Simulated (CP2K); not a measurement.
# MNDO run of C3H3FO2 (SMILES COC(F)=C=O)

What is the vertical ionisation energy of C3H3FO2 at MNDO? 

The results are computed with CP2K 2026.2.

4 further runs of the same task are left out: 2 that didn't finish, 2 set aside as unsound or not needed.

## (1) The system as given

The species is C3H3FO2 (9 atoms), meant as a singlet with charge 0. As SMILES, `COC(F)=C=O`. The shape is that of a GFN2-xTB optimisation. This is one conformer, not always the lowest.

Bond lengths: C1–O2 1.415 Å, O2–C3 1.367 Å, C3–F4 1.361 Å, C3–C5 1.309 Å, C5–O6 1.169 Å, C1–H7 1.087 Å, C1–H8 1.094 Å, C1–H9 1.094 Å. Some angles: C1–O2–C3 115.4°, O2–C3–F4 117.3°, O2–C3–C5 124.0°, F4–C3–C5 118.6°, C3–C5–O6 178.1°, O2–C1–H7 105.0°, O2–C1–H8 111.5°, O2–C1–H9 111.4°, H7–C1–H8 109.8°, H7–C1–H9 109.8°.

## (2) A single-point energy at MNDO

molecule.inp reads:

```
&GLOBAL
  PROJECT_NAME molecule
  RUN_TYPE ENERGY
  PRINT_LEVEL MEDIUM
&END GLOBAL
&FORCE_EVAL
  METHOD QUICKSTEP
  &DFT
    CHARGE 0
    MULTIPLICITY 1
    &QS
      METHOD MNDO
      EPS_DEFAULT 1.0E-10
      &SE
        &COULOMB
          CUTOFF [angstrom] 50
          RC_RANGE [angstrom] 0
        &END COULOMB
        &EXCHANGE
          CUTOFF [angstrom] 50
          RC_RANGE [angstrom] 0
        &END EXCHANGE
      &END SE
    &END QS
    ! cluster boundary conditions
    &POISSON
      PERIODIC NONE
      POISSON_SOLVER ANALYTIC
    &END POISSON
    &SCF
      SCF_GUESS ATOMIC
      EPS_SCF 1.0E-06
      MAX_SCF 100
      ADDED_MOS 4
      &DIAGONALIZATION
        ALGORITHM STANDARD
      &END DIAGONALIZATION
      &MIXING
        METHOD DIRECT_P_MIXING
        ALPHA 0.4
      &END MIXING
    &END SCF
    ! extra output
    &PRINT
      &MOMENTS
        PERIODIC F
        REFERENCE COM
        MAX_MOMENT 1
      &END MOMENTS
      &MO ON
        ENERGIES T
        OCCUPATION_NUMBERS T
        NDIGITS 6
        &EACH
          QS_SCF 0
        &END EACH
        ADD_LAST NUMERIC
      &END MO
      &HIRSHFELD OFF
      &END HIRSHFELD
    &END PRINT
  &END DFT
  ! atoms, cell and kinds
  &SUBSYS
    ! vacuum box
    &CELL
      ABC [angstrom] 11.6 15.3 12.6
      PERIODIC NONE
    &END CELL
    &COORD
      UNIT bohr
      C      0.0168753    -2.6818048    -0.5271013
      O     -0.7786050    -0.6284662     0.9908590
      C      0.0379646     1.6979567     0.2211924
      F      1.5219854     1.7939737    -1.8760634
      C     -0.4558397     3.8050580     1.4206016
      O     -0.9358869     5.7085603     2.4349877
      H     -0.8027935    -4.3463323     0.3564401
      H      2.0769980    -2.8467590    -0.5562031
      H     -0.6806982    -2.5021864    -2.4647320
    &END COORD
    &TOPOLOGY
      &CENTER_COORDINATES
      &END CENTER_COORDINATES
    &END TOPOLOGY
  &END SUBSYS
&END FORCE_EVAL
```

On the command line:

```sh
$ OMP_NUM_THREADS=1 cp2k.psmp -i molecule.inp > molecule.out 2>&1
```

The log of the run:

```text
CP2K| version string:                                       CP2K version 2026.2
[...]
 GLOBAL| Method name                                                        CP2K
[...]
 GLOBAL| Run type                                                         ENERGY
[...]
                             - Atoms:                                          9
[...]
                             - Spherical basis functions:                     27
[...]
 Number of electrons:                                                         34
[...]
     1 P_Mix/Diag. 0.40E+00    0.0     0.81945018       -48.3396951752 -4.83E+01
[...]
    20 DIIS/Diag.  0.54E-07    0.0     0.00000048       -56.8920356085 -1.63E-12
  *** SCF run converged in    20 steps ***
  Core-core repulsion energy [eV]:                           2891.08066992476142
  Core Hamiltonian energy [eV]:                             -2528.99978529952614
  Two-electron integral energy [eV]:                        -3820.38380789527719
  Electronic energy [eV]:                                   -4439.19168924716541
  Total energy [eV]:                                        -1548.11101932240354
  Atomic reference energy [eV]:                              1544.63557452294413
  Heat of formation [kcal/mol]:                               -80.14566738498263
[...]
 SE_DIPOLE| Moment [Debye]          0.02474359       1.05373171       0.08511894
 SE_DIPOLE| Derivative [a.u.]       0.00000000       0.00000000       0.00000000
 ENERGY| Total FORCE_EVAL ( QS ) energy [hartree]            -56.892035608450044
[...]
```

Run time: 0.28 s. Hardware: 1 thread of Arm Neoverse V1, shared host.

## (3) The doublet cation at the same level

job.inp reads:

```
&GLOBAL
    PROJECT job
    RUN_TYPE ENERGY
    PRINT_LEVEL MEDIUM
&END GLOBAL

&FORCE_EVAL
    METHOD QS
    &DFT
        CHARGE 1
        MULTIPLICITY 2
        UNRESTRICTED_KOHN_SHAM T
        &QS
            METHOD MNDO
            EPS_DEFAULT 1.0E-10
            &SE
                &COULOMB
                    CUTOFF [angstrom] 50
                    RC_RANGE [angstrom] 0
                &END COULOMB
                &EXCHANGE
                    CUTOFF [angstrom] 50
                    RC_RANGE [angstrom] 0
                &END EXCHANGE
            &END SE
        &END QS
        &POISSON
            PERIODIC NONE
            POISSON_SOLVER ANALYTIC
        &END POISSON
        &SCF
            SCF_GUESS ATOMIC
            EPS_SCF 1.0E-06
            MAX_SCF 150
            ADDED_MOS 8
            &DIAGONALIZATION
                ALGORITHM STANDARD
            &END DIAGONALIZATION
            &MIXING
                METHOD DIRECT_P_MIXING
                ALPHA 0.4
            &END MIXING
        &END SCF
        &PRINT
            &MOMENTS
                PERIODIC F
                REFERENCE COM
                MAX_MOMENT 1
            &END MOMENTS
            &MO ON
                ENERGIES T
                OCCUPATION_NUMBERS T
                NDIGITS 6
                &EACH
                    QS_SCF 0
                &END EACH
                ADD_LAST NUMERIC
            &END MO
            &HIRSHFELD OFF
            &END HIRSHFELD
        &END PRINT
    &END DFT
    &SUBSYS
        &CELL
            ABC 11.6 15.3 12.6
            PERIODIC NONE
        &END CELL
        &COORD
            UNIT bohr
            C      0.0168753    -2.6818048    -0.5271013
            O     -0.7786050    -0.6284662     0.9908590
            C      0.0379646     1.6979567     0.2211924
            F      1.5219854     1.7939737    -1.8760634
            C     -0.4558397     3.8050580     1.4206016
            O     -0.9358869     5.7085603     2.4349877
            H     -0.8027935    -4.3463323     0.3564401
            H      2.0769980    -2.8467590    -0.5562031
            H     -0.6806982    -2.5021864    -2.4647320
        &END COORD
        &TOPOLOGY
            &CENTER_COORDINATES
            &END CENTER_COORDINATES
        &END TOPOLOGY
    &END SUBSYS
&END FORCE_EVAL
```

On the command line:

```sh
$ OMP_NUM_THREADS=1 cp2k.psmp -i job.inp > job.out 2>&1
```

The log of the run:

```text
CP2K| version string:                                       CP2K version 2026.2
[...]
 GLOBAL| Method name                                                        CP2K
[...]
 GLOBAL| Run type                                                         ENERGY
[...]
                             - Atoms:                                          9
[...]
                             - Spherical basis functions:                     27
[...]
 Number of electrons:                                                         17
[...]
     1 P_Mix/Diag. 0.40E+00    0.0     0.41180984       -47.7715371509 -4.78E+01
[...]
    22 DIIS/Diag.  0.12E-06    0.0     0.00000050       -56.5719364114 -6.74E-12
  *** SCF run converged in    22 steps ***
  Core-core repulsion energy [eV]:                           2891.08066992476142
  Core Hamiltonian energy [eV]:                             -2475.70608958571938
  Two-electron integral energy [eV]:                        -3909.55051507564576
  Electronic energy [eV]:                                   -4430.48134712354204
  Total energy [eV]:                                        -1539.40067719878107
  Atomic reference energy [eV]:                              1544.63557452294413
  Heat of formation [kcal/mol]:                               120.71960970353248
[...]
 SE_DIPOLE| Moment [Debye]          0.66847186      -0.68726361      -1.15260563
 SE_DIPOLE| Derivative [a.u.]       0.00000000       0.00000000       0.00000000
 ENERGY| Total FORCE_EVAL ( QS ) energy [hartree]            -56.571936411380960
[...]
```

Wall time 0.3 s (1 thread of Arm Neoverse V1, shared host).

## (4) Results

Level: MNDO.

| quantity | value |
| --- | --- |
| singlet C3H3FO2: total energy | -56.89204 Eh |
| singlet C3H3FO2: dipole moment | 1.06 D |
| singlet C3H3FO2: HOMO energy | -9.05 eV |
| singlet C3H3FO2: LUMO energy | -0.19 eV |
| singlet C3H3FO2: HOMO–LUMO gap | 8.87 eV |
| singlet C3H3FO2: heat of formation | -80.1 kcal/mol |
| doublet cation: total energy | -56.57194 Eh |
| doublet cation: HOMO energy (highest over α and β) | -16.42 eV |
| doublet cation: LUMO energy (lowest over α and β) | -8.38 eV |
| doublet cation: heat of formation | 120.7 kcal/mol |
| vertical ionisation energy (to the doublet cation) | 8.710 eV |

In words: The vertical ionisation energy comes to 8.71 eV (840 kJ/mol).
